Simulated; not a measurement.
Input (B3LYP-D3(BJ)/def2-TZVP):

Input:
```yaml
crystal:
  periodic: [false, false, false]
  atoms:
    - {symbol: O, position_ang: [-0.18076150, 0.11480469, -0.84354314]}
    - {symbol: C, position_ang: [-0.12627426, 0.07144380, 0.37737971]}
    - {symbol: S, position_ang: [-0.20238526, 0.11496408, 1.88170830]}
    - {symbol: H, position_ang: [0.44402830, -0.30637915, -1.46998104]}
basis:
  gaussian:
    orbitals: def2-TZVP
hamiltonian:
  xc: b3lyp
  dispersion: d3bj
total_charge: 1
relax: {f_tol: 0.002, max_steps: 150}
```

Output:

```
Functional definition: B3LYP
integrals: 0.02 GiB planned
646 factors; their error is unknown
mean field: 0.27 GiB planned
mean field evaluation 1: about -13910.2163 eV, gradient 9.7e1 eV
mean field evaluation 2: about -13826.0873 eV, gradient 2.1e2 eV
mean field evaluation 4: about -13925.9532 eV, gradient 3.5e1 eV
mean field evaluation 8: about -13928.3065 eV, gradient 1.4e-1 eV
mean field evaluation 16: about -13928.3327 eV, gradient 6.6e-5 eV
mean field -13928.33274825 eV, -511.8567875353 hartree, gradient 6.6e-5 eV, S^2 0.000000; 0 other end points of the search recorded, 0 dependent functions left out
the calculation of the forces begins
reference -13928.33293064 eV, -511.8567942378 hartree; 15, 15 occupied and 90, 90 virtual orbitals, 646 factors
relax step   1: F+E_penalty+E_count = -13928.43536274 eV  Δ(F+E_penalty+E_count) = +0.000e0 eV  max|allowed force component| = 5.928e-1 eV/Å  Δτ_max = 0.0000 Å  (27 SCF iters, accepted)
these checks for a lower state are left out or cut short: starts, cluster_reference, orbital_swaps, neighbouring_geometries, increment
integrals: 0.02 GiB planned
646 factors; their error is unknown
mean field: 0.27 GiB planned
mean field -13928.34017914 eV, -511.8570606152 hartree, gradient 2.0e-5 eV, S^2 0.000000; 0 other end points of the search recorded, 0 dependent functions left out
the calculation of the forces begins
reference -13928.34036149 eV, -511.8570673167 hartree; 15, 15 occupied and 90, 90 virtual orbitals, 646 factors
relax step   2: F+E_penalty+E_count = -13928.44295999 eV  Δ(F+E_penalty+E_count) = -7.597e-3 eV  max|allowed force component| = 3.505e-1 eV/Å  Δτ_max = 0.0111 Å  (32 SCF iters, accepted)
these checks for a lower state are left out or cut short: starts, cluster_reference, orbital_swaps, neighbouring_geometries, increment
integrals: 0.02 GiB planned
646 factors; their error is unknown
mean field: 0.27 GiB planned
mean field -13928.35274518 eV, -511.8575224086 hartree, gradient 1.1e-5 eV, S^2 0.000000; 0 other end points of the search recorded, 0 dependent functions left out
the calculation of the forces begins
reference -13928.35292645 eV, -511.8575290702 hartree; 15, 15 occupied and 90, 90 virtual orbitals, 646 factors
relax step   3: F+E_penalty+E_count = -13928.45612043 eV  Δ(F+E_penalty+E_count) = -1.316e-2 eV  max|allowed force component| = 1.699e-1 eV/Å  Δτ_max = 0.0568 Å  (32 SCF iters, accepted)
these checks for a lower state are left out or cut short: starts, cluster_reference, orbital_swaps, neighbouring_geometries, increment
integrals: 0.02 GiB planned
646 factors; their error is unknown
mean field: 0.27 GiB planned
mean field evaluation 32: about -13928.3259 eV, gradient 6.4e-1 eV
mean field -13928.35334761 eV, -511.8575445479 hartree, gradient 2.2e-5 eV, S^2 0.000000; 0 other end points of the search recorded, 0 dependent functions left out
the calculation of the forces begins
reference -13928.35352886 eV, -511.8575512087 hartree; 15, 15 occupied and 90, 90 virtual orbitals, 646 factors
relax step   4: F+E_penalty+E_count = -13928.45673340 eV  Δ(F+E_penalty+E_count) = -6.130e-4 eV  max|allowed force component| = 4.614e-2 eV/Å  Δτ_max = 0.0057 Å  (32 SCF iters, accepted)
these checks for a lower state are left out or cut short: starts, cluster_reference, orbital_swaps, neighbouring_geometries, increment
integrals: 0.02 GiB planned
646 factors; their error is unknown
mean field: 0.27 GiB planned
mean field -13928.35343801 eV, -511.8575478698 hartree, gradient 2.2e-5 eV, S^2 0.000000; 0 other end points of the search recorded, 0 dependent functions left out
the calculation of the forces begins
reference -13928.35361930 eV, -511.8575545322 hartree; 15, 15 occupied and 90, 90 virtual orbitals, 646 factors
relax step   5: F+E_penalty+E_count = -13928.45679485 eV  Δ(F+E_penalty+E_count) = -6.145e-5 eV  max|allowed force component| = 2.326e-2 eV/Å  Δτ_max = 0.0018 Å  (33 SCF iters, accepted)
these checks for a lower state are left out or cut short: starts, cluster_reference, orbital_swaps, neighbouring_geometries, increment
integrals: 0.02 GiB planned
646 factors; their error is unknown
mean field: 0.27 GiB planned
mean field -13928.35343813 eV, -511.8575478741 hartree, gradient 2.2e-5 eV, S^2 0.000000; 0 other end points of the search recorded, 0 dependent functions left out
the calculation of the forces begins
reference -13928.35361942 eV, -511.8575545365 hartree; 15, 15 occupied and 90, 90 virtual orbitals, 646 factors
relax step   6: F+E_penalty+E_count = -13928.45679884 eV  Δ(F+E_penalty+E_count) = -3.990e-6 eV  max|allowed force component| = 1.732e-3 eV/Å  Δτ_max = 0.0002 Å  (33 SCF iters, accepted)
integrals: 0.02 GiB planned
646 factors; their error is unknown
mean field: 0.27 GiB planned
mean field evaluation 64: about -13928.1837 eV, gradient 7.5e0 eV
mean field -13928.35343813 eV, -511.8575478741 hartree, gradient 2.2e-5 eV, S^2 0.000000; 1 other end points of the search recorded, 0 dependent functions left out
the calculation of the forces begins
reference -13928.35361942 eV, -511.8575545365 hartree; 15, 15 occupied and 90, 90 virtual orbitals, 646 factors
Total energy: -13928.45698013 eV, -511.8613529726 hartree
Atom 0 at    -0.211286     0.135711    -0.865401 Å, force     0.000275    -0.000180    -0.001350 eV/Å
Atom 1 at    -0.145163     0.084234     0.362844 Å, force     0.000146    -0.000108     0.001732 eV/Å
Atom 2 at    -0.175551     0.096902     1.860286 Å, force    -0.000043     0.000033    -0.000640 eV/Å
Atom 3 at     0.466607    -0.322014    -1.412166 Å, force    -0.000377     0.000255     0.000259 eV/Å
Dipole moment:     0.281629    -0.189549    -0.342043 e Å
```

It need not be the lowest isomer of its formula.
